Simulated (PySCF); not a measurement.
Isomers of C6H5Cl, one GFN2-xTB conformer each. Single-point energies are computed at PBE0/pcSseg-1 (PySCF, gas phase, no added dispersion term), electronic only.

| SMILES | GFN2-xTB relative energy (kcal/mol) |
| --- | --- |
| Clc1ccccc1 | 0.0 |
| C=C=C=C/C=C\Cl | 73.5 |
| ClC=C1C=CC=C1 | 32.7 |
| C#CC#CCCCl | 76.9 |
| C#C/C=C(\Cl)C=C | 68.1 |
| ClC1=C[C@@H]2C=C[C@H]12 | 61.4 |
| C=C1C=CC=C1Cl | 32.1 |
| C=C1C=C/C1=C\Cl | 61.9 |

Conformers: `[CH2:1]=[C:2]=[C:3]=[CH:4]/[CH:5]=[CH:6]\[Cl:7]` with C3–C4–C5–C6 180°; `[CH:1]#[C:2][C:3]#[C:4][CH2:5][CH2:6][Cl:7]` with C4–C5–C6–Cl7 180°; `[CH:1]#[C:2]/[CH:3]=[C:4](\[Cl:5])[CH:6]=[CH2:7]` with C3–C4–C6–C7 180°.

**Question.** What does PBE0/pcSseg-1 give for the same structures?

**Answer.** 
```
                 SMILES  PBE0/pcSseg-1 E (Eh)  PBE0/pcSseg-1 (kcal/mol)  GFN2-xTB (kcal/mol)  point group
             Clc1ccccc1            -691.36898                       0.0                  0.0          C2v
          ClC=C1C=CC=C1            -691.31253                      35.4                 32.7           Cs
          C=C1C=CC=C1Cl            -691.31076                      36.5                 32.1           Cs
        C=C1C=C/C1=C\Cl            -691.26421                      65.7                 61.9           Cs
        C#C/C=C(\Cl)C=C            -691.25293                      72.8                 68.1           Cs
         C=C=C=C/C=C\Cl            -691.24906                      75.3                 73.5           Cs
ClC1=C[C@@H]2C=C[C@H]12            -691.24706                      76.5                 61.4           C1
             C#CC#CCCCl            -691.23365                      84.9                 76.9           Cs
```

Both levels put the same isomer lowest; measured from each level's own lowest isomer, the values differ by up to 15.1 kcal/mol (ClC1=C[C@@H]2C=C[C@H]12: 61.4 against 76.5). As drawn, the lowest has an aromatic ring, which the highest lacks; the highest has a C≡C bond, which the lowest lacks. Neighbours under 2.5 kcal/mol apart (ClC=C1C=CC=C1 and C=C1C=CC=C1Cl; C#C/C=C(\Cl)C=C and C=C=C=C/C=C\Cl; C=C=C=C/C=C\Cl and ClC1=C[C@@H]2C=C[C@H]12) can change places with a better method, another conformer or zero-point energy.

**Question.** Which frontier levels, dipoles and rotational constants go with these structures?

**Answer.** 
```json
{"SMILES": "Clc1ccccc1", "HOMO (eV, PBE0/pcSseg-1)": "-7.22", "LUMO (eV)": "-0.55", "dipole (D)": "1.76", "A, B, C (MHz)": "5758, 1591, 1246"}
{"SMILES": "ClC=C1C=CC=C1", "HOMO (eV, PBE0/pcSseg-1)": "-6.56", "LUMO (eV)": "-2.21", "dipole (D)": "0.84", "A, B, C (MHz)": "7196, 1282, 1088"}
{"SMILES": "C=C1C=CC=C1Cl", "HOMO (eV, PBE0/pcSseg-1)": "-6.38", "LUMO (eV)": "-2.25", "dipole (D)": "1.46", "A, B, C (MHz)": "3904, 2014, 1329"}
{"SMILES": "C=C1C=C/C1=C\\Cl", "HOMO (eV, PBE0/pcSseg-1)": "-6.83", "LUMO (eV)": "-1.25", "dipole (D)": "1.72", "A, B, C (MHz)": "5581, 1268, 1033"}
{"SMILES": "C#C/C=C(\\Cl)C=C", "HOMO (eV, PBE0/pcSseg-1)": "-6.74", "LUMO (eV)": "-1.87", "dipole (D)": "1.32", "A, B, C (MHz)": "4739, 1422, 1094"}
{"SMILES": "C=C=C=C/C=C\\Cl", "HOMO (eV, PBE0/pcSseg-1)": "-6.51", "LUMO (eV)": "-2.23", "dipole (D)": "1.42", "A, B, C (MHz)": "12318, 706.3, 668.0"}
{"SMILES": "ClC1=C[C@@H]2C=C[C@H]12", "HOMO (eV, PBE0/pcSseg-1)": "-6.99", "LUMO (eV)": "-0.61", "dipole (D)": "1.58", "A, B, C (MHz)": "5878, 1598, 1402"}
{"SMILES": "C#CC#CCCCl", "HOMO (eV, PBE0/pcSseg-1)": "-7.50", "LUMO (eV)": "-0.92", "dipole (D)": "1.20", "A, B, C (MHz)": "19928, 596.7, 583.6"}
```

Time and hardware: 8 timed runs behind this (PBE0/pcSseg-1 NMR shielding; inputs of 12 atoms) needed 12 to 39 s of wall time each (median 16 s), on one thread of various AMD EPYC, Arm Neoverse and Intel Xeon processors (where recorded). Some hosts were shared with other jobs.
